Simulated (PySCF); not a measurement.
Isomers of C4H8. Gas-phase values, no solvent. One relaxed conformer stands for each flexible species; it need not be the lowest. Strings in code marks are SMILES.

The numbers are results of TPSSh-D3(BJ)/def2-TZVP // CAM-B3LYP-D3(BJ)/def2-TZVP in PySCF, not measurements. Delta-SCF ions had no search for a lower state. Excitations are Tamm–Dancoff values on a coarser integration grid. The basis has no diffuse functions, so Rydberg states are missing or too high.

```
species      HOMO (eV)  S1 excitation (TDA) (eV)  S1–T1 gap (TDA) (eV)  dipole moment (D)  vertical ionisation energy (Delta-SCF) (eV)
-----------  ---------  ------------------------  --------------------  -----------------  -------------------------------------------
`CC1CC1`         -7.17                      8.00                  0.21               0.13                                         9.98
`CC(C)=C`        -6.42                         ?                  2.55                  ?                                         9.16
`C(=C\C)/C`          ?                      7.28                  2.79               0.00                                         9.02
`C/C=C\C`            ?                      6.98                  2.47               0.23                                            ?
```

Problem. Fill in the missing entries.

Solution. 
- `CC(C)=C`, S1 excitation (TDA) (eV): 7.02
- `CC(C)=C`, dipole moment (D): 0.54
- `C(=C\C)/C`, HOMO (eV): -6.29
- `C/C=C\C`, HOMO (eV): -6.29
- `C/C=C\C`, vertical ionisation energy (Delta-SCF) (eV): 9.03
